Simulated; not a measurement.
# What it costs to change the join: rock-salt TaN (0 0 1) on polar orthorhombic HfO2 (1 0 0)

Periodic stacks without vacuum, rock-salt TaN (0 0 1) on polar orthorhombic HfO2 (1 0 0); both interfaces of a cell carry the change. As cut, the substrate ends in Hf and Hf planes and the film in NTa and NTa planes. All cells share the in-plane lattice within 0.1 %; atoms, period and the film's lateral shift were relaxed first with the CHGNet potential, then at PBE, once from one start each, so registries can end apart. The unchanged cell is such a single relaxation too: if a lower arrangement of it exists, the changes cost more than shown.

Plane-wave PAW runs of the program, PBE at 420 eV, without spin–orbit coupling or a Hubbard term. The stacks are run without spin polarisation. The cells are models built for this series, cut from the relaxed bulk crystals, not measured interface structures.

| cell | atoms gained or lost | period at the end (Å) | total energy (eV) | energy per atom added, swapped in or removed (eV) |
|---|---|---|---|---|
| unchanged | – | 31.41 | -714200.865 | – |
| 1 Al added at each interface | +2 Al | 31.51 | -715278.888 | -1.51 |
| 1 O added at each interface | +2 O | 33.08 | -715339.357 | -4.28 |
| 2 Al on Ta sites at each interface | +4 Al, −4 Ta | 31.27 | -676623.465 | -0.39 |
| 2 Mg on Ta sites at each interface | +4 Mg, −4 Ta | 31.94 | -682170.022 | -0.74 |
| 2 Si on Ta sites at each interface | +4 Si, −4 Ta | 30.74 | -677013.550 | ? |

References, each relaxed at the same level, per atom: Al from fcc Al, -537.505 eV; Mg from hcp Mg, -1923.802 eV; O from O2 molecule in a box, -564.968 eV; Si from silicon, -635.810 eV; Ta from bcc Ta, -9932.250 eV. O2 is the spin-polarised triplet, which PBE overbinds. Gases are single molecules in a box, without zero-point energy.

### Question
Work out the missing value, for «2 Si on Ta sites at each interface», and say where it stands among the rows.

### Answer
[-677013.550 − (-714200.865) − 4 × (-635.810) + 4 × (-9932.250)] / 4 = +0.39 eV, number 5 of 5 from the lowest. A positive value means that the change costs energy against the references at 0 K, at PBE.
